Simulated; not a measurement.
Results of PBE (PAW) for hcp Ru.

A perfect cell of 2 atoms has -11757.3838 eV. A cell of 36 sites with one atom taken out, atoms relaxed at the host's volume, has -205751.4472 eV. Energies are extrapolated to zero smearing.

Defect cell: Run with plane-wave cutoff 500 eV, 5×5×5 k mesh, Fermi–Dirac smearing 0.1 eV, cell of 36 sites, scalar-relativistic PAW data made under PBE.

Perfect cell: Run with plane-wave cutoff 500 eV, 15×15×10 k mesh (along the axes of the cell as run), Fermi–Dirac smearing 0.1 eV, scalar-relativistic PAW data made under PBE.

Work out the vacancy formation energy, and the share of vacant sites at 2050 K if the formation entropy is left out.

E_f = E(35) − 35 × E_bulk per atom = -205751.4472 − 35 × (-11757.3838/2) = 2.77 eV. With k_B T = 0.17665 eV, exp(−2.77/0.17665) = 2e-07.

The cell is finite, so the vacancy feels its images.

Note: energies are extrapolated to zero smearing, and mesh and cell size move such values by some hundredths of an eV or more.

The program is a quantum-chemistry and plane-wave code.
